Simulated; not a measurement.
## CHBS, triplet: stretch scan

Starting geometry (PBE0/def2-TZVP stationary point for this spin, not checked as a minimum):

```yaml
atoms:
  - { symbol: B, position_ang: [0.0000, -0.9408, 0.8056] }
  - { symbol: C, position_ang: [0.0000, 0.4564, 1.0268] }
  - { symbol: S, position_ang: [0.0000, 0.1016, -0.7036] }
  - { symbol: H, position_ang: [0.0000, 1.4188, 1.5071] }
```

From there H4 moves along the line of the two atoms named below, all else staying in place; atoms are numbered as listed. Energies are in kJ/mol, counted from the starting geometry at the same level.

Basis cc-pVDZ. Only valence electrons are correlated (noble-gas cores frozen). R marks a restricted (for open shells ROHF) determinant, U an unrestricted one.

Unrestricted rows (U) aren't spin-pure: their determinants' ⟨S²⟩ exceeds S(S+1) by up to 0.46, so they mix in states of higher spin. Coupled cluster chose its determinant by trial CCSD, here up to 0.32 eV above the lowest Hartree–Fock solution of its kind. A value is left out where its run failed or describes another state than the reference as far as symmetry and spin tell, or, spin-broken singlets apart, can't be checked. The reference follows the lowest state, whose symmetry changes from A'' to A' between 1.758 and 2.916.

Full CI isn't at hand for all of this; UCCSDT(Q) serves as the reference, and is uncertain by about the last step of the cluster series. The frozen core follows each run's orbitals, which can shift R against U totals by a few meV.

| distance C2-H4 (Å) | UCCSDT(Q) | error RMP2 | error RCCSD | error UCCSD | error RCCSD(T) | error UCCSD(T) | error RCCSDT |
| --- | --- | --- | --- | --- | --- | --- | --- |
| 0.879 | 121.5 | -1.4 | -1.2 | -1.2 | -0.1 | -0.1 | -0.1 |
| 0.980 | 26.5 | -0.8 | -0.6 | -0.6 | -0.1 | -0.1 | 0.0 |
| 1.076 | 0.0 | 0.0 | 0.0 | 0.0 | 0.0 | 0.0 | 0.0 |
| 1.177 | 10.9 | 1.2 | 0.8 | 0.8 | 0.1 | 0.1 | 0.1 |
| 1.338 | 68.9 | 4.2 | 2.6 | 2.6 | 0.3 | 0.4 | 0.2 |
| 1.466 | 128.8 | 7.8 | 4.5 | 4.5 | 0.6 | 0.9 | 0.4 |
| 1.758 | 260.7 | 21.8 | 11.0 | 13.3 | 1.7 | 5.4 | 1.1 |
| 2.003 | – | – | – | – | – | – | – |
| 2.359 | – | – | – | – | – | – | – |
| 2.916 | 422.0 | 10.2 | 7.1 | 8.1 | 1.5 | 1.6 | 1.0 |
| 3.647 | 421.1 | 9.7 | 6.9 | 7.9 | 1.4 | 1.6 | 0.9 |

Errors are those of relative energies. In total energy the starting point itself misses UCCSDT(Q) by: RMP2 106.0, RCCSD 45.9, UCCSD 44.9, RCCSD(T) 5.9, UCCSD(T) 6.1, RCCSDT 3.5 kJ/mol.

Spread of the error over the points with a reference, to 3.647 Å (largest less smallest): RCCSDT 1.2, RCCSD(T) 1.8, UCCSD(T) 5.4, RCCSD 12.2, UCCSD 14.5, RMP2 23.1 kJ/mol.

Going outwards, the relative energy of RMP2 first misses by more than 4.2 kJ/mol (1 kcal/mol) at 1.338 Å.

Going outwards, the relative energy of RCCSD first misses by more than 4.2 kJ/mol (1 kcal/mol) at 1.466 Å.

Going outwards, the relative energy of UCCSD(T) first misses by more than 4.2 kJ/mol (1 kcal/mol) at 1.758 Å.

Time and hardware: 195 timed runs behind this (inputs of 4 atoms) took 0.42 s to 2.7 min of wall time each (median 3.9 s), on one thread of Arm Neoverse V1. Of these: PBE/cc-pVDZ (10 runs), 1.2 to 8.5 s each; PBE0/cc-pVDZ (11 runs), 1.8 to 13 s each; CCSD(T)/cc-pVDZ (21 runs), 1.9 to 28 s each; CCSDT(Q)/cc-pVDZ (22 runs), 59 s to 2.7 min each. Launch command: `dft run in.yaml --threads 1 --pin off --events-out ev --progress --plain --max-ram 2393MiB`. This isn't a like-for-like benchmark. The hosts were shared, and the program was a development build.
